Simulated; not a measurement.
## Counterpoise correction, worked out

The pair of H₃O⁺ (SMILES [OH3+], atoms 1–4) and CH₂F₂ (SMILES FCF, atoms 5–9), both closed shells, in one local arrangement (a lower one may exist), relaxed at PBE0-D4/def2-TZVP:

```tsv
atom	x (Å)	y (Å)	z (Å)
O1	0.0561	-0.1218	-1.8270
H2	0.3162	0.1949	-0.8818
H3	0.1524	0.5594	-2.5142
H4	-0.8200	-0.5441	-1.8553
F5	-0.9188	-0.7550	0.9632
C6	0.0574	-0.0299	1.5232
F7	0.7170	0.6055	0.4421
H8	-0.3529	0.7635	2.1452
H9	0.7926	-0.6725	2.0045
```

Basis: def2-TZVPPD; cores frozen in the correlated methods.

CCSD(T) total energies in eV:

| system | geometry | basis functions | energy |
| --- | --- | --- | --- |
| pair | pair | all | -8581.51427 |
| H₃O⁺ | as in the pair | all (partner as ghosts) | -2084.73974 |
| CH₂F₂ | as in the pair | all (partner as ghosts) | -6495.76730 |
| H₃O⁺ | as in the pair | its own | -2084.72808 |
| CH₂F₂ | as in the pair | its own | -6495.73212 |
| H₃O⁺ | free (PBE0-D4 minimum) | its own | -2084.79085 |
| CH₂F₂ | free (PBE0-D4 minimum) | its own | -6495.79742 |

(1) Work out the interaction energy with and without the counterpoise correction, the superposition error, and the binding energy from the relaxed fragments.

The T1 diagnostic stays at or below 0.013.

Results:

(1) Without correction: -8581.51427 − (-2084.72808) − (-6495.73212) = -1.05407 eV.
With correction (each fragment in the whole basis): -8581.51427 − (-2084.73974) − (-6495.76730) = -1.00723 eV = -23.23 kcal/mol.
The superposition error is the difference, 0.04684 eV, 4 % of the uncorrected value: each fragment borrows its partner's functions.
Deformation from the free shapes: 0.06277 eV for H₃O⁺ and 0.06530 eV for CH₂F₂.
Binding energy from relaxed fragments: -1.00723 + 0.06277 + 0.06530 = -0.87916 eV = -20.27 kcal/mol (electronic, without zero-point energy; negative means bound). For comparison, the corrected interaction energy by CCSD(T) at an estimated basis limit (MP2 extrapolated from triple and quadruple zeta, plus CCSD(T) − MP2 in triple zeta) is -1.045 eV; triple zeta with the correction binds less.

For scale, one of the runs: CCSD(T)/def2-TZVPPD, 242 basis functions, launched by `dft run in.yaml --threads 4 --pin off --events-out ev --progress --plain --max-ram 9574MiB`. The run took 2.1 min on 4 CPU threads of an Arm Neoverse V2 (shared host), with 5.1 GiB of host memory at its peak.
